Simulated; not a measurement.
Results of r²SCAN (plane waves, PAW) for spinel ZnGa2O4.

Run with plane-wave cutoff 560 eV, 8×8×8 k mesh, Fermi–Dirac smearing 0.01 eV, scalar-relativistic PAW data made under PBE.

The cell is scaled about its equilibrium volume:

Shape and atoms are relaxed at each volume.

```json
[
 {"V (Å³/atom)": "9.901", "P (GPa)": "8.84", "direct gap at Γ (eV)": "3.721", "smallest gap on the k mesh (eV)": "3.534"},
 {"V (Å³/atom)": "10.107", "P (GPa)": "4.18", "direct gap at Γ (eV)": "3.567", "smallest gap on the k mesh (eV)": "3.383"},
 {"V (Å³/atom)": "10.314", "P (GPa)": "0.00", "direct gap at Γ (eV)": "3.418", "smallest gap on the k mesh (eV)": "3.238"},
 {"V (Å³/atom)": "10.520", "P (GPa)": "-3.74", "direct gap at Γ (eV)": "3.273", "smallest gap on the k mesh (eV)": "3.096"},
 {"V (Å³/atom)": "10.726", "P (GPa)": "-7.10", "direct gap at Γ (eV)": "3.132", "smallest gap on the k mesh (eV)": "2.959"}
]
```

The fundamental gap (3.24 eV at the equilibrium volume, with added k points) lies elsewhere than Γ–Γ.

Note: the bulk modulus comes from volumes at which shape and atoms were relaxed.

Spin–orbit coupling is not included.
